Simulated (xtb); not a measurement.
Here is a job for xtb.
```
$ xtb mol.xyz --gfn 1 --chrg 1 --uhf 0 --json

# file mol.xyz
9

C     -1.03042963    -0.20472600    -0.02112033
O     -0.73312942    -1.29679953    -0.24874157
O      0.04062159     0.83539826     0.07348090
H     -1.98763608     0.30559936     0.10443989
C      1.42550223     0.37698170     0.08288634
H      2.05413765     1.22422046    -0.18596967
H      1.70287093    -0.01912909     1.05973032
H      1.52164729    -0.40426881    -0.67126979
H     -0.12139264     1.55125391     0.72455841
```

**Question.** What does this run give for the total energy, partial charges in atom order?

**Answer.** 
```
Quantity                                                                                                  Result
-----------------------------  ---------------------------------------------------------------------------------
total energy                                                                                       -15.777356 Ha
partial charges in atom order  C1 0.60, O2 -0.31, O3 -0.35, H4 0.13, C5 0.16, H6 0.11, H7 0.10, H8 0.12, H9 0.46
```
